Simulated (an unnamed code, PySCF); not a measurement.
Atom: antimony atom, Sb, charge 0, multiplicity 4.

Property: ionisation energy (to the triplet state of charge +1; each state is the SCF solution reached for its spin), in eV. Correlated levels leave the core frozen unless marked. Open shells are spin-unrestricted. Spin-orbit coupling is left out. Frozen are the shells of the preceding noble gas and the d and f shells that filled before the atom's block. In def2 rows, elements after Kr have scalar-relativistic effective core potentials. CBS(X,Y): correlation extrapolated as X^-3; Hartree-Fock from the larger set.

```csv
level,program,ionisation energy (eV)
HF/def2-SVPD,unnamed code,8.59
HF/def2-QZVPPD,unnamed code,8.57
SVWN5/def2-TZVPD,unnamed code,9.12
B3LYP/def2-TZVPD,unnamed code,8.93
SCS-MP2/def2-TZVPPD,unnamed code,8.86
SCS-MP2/def2-QZVPPD,unnamed code,8.89
CCSD/def2-SVPD,unnamed code,8.87
CCSD(T)/def2-SVPD,unnamed code,8.88
CCSD(T)/def2-QZVPPD,unnamed code,9.03
"CCSD(T)/CBS(def2-TZVPPD,def2-QZVPPD)",unnamed code,9.06
```

For comparison, minus the highest occupied orbital energy (PySCF): 5.52 eV at BP86/def2-TZVPD, 9.10 eV at HF/def2-TZVPD, 5.54 eV at TPSS/def2-TZVPD.

The unnamed code is a quantum-chemistry and plane-wave program.
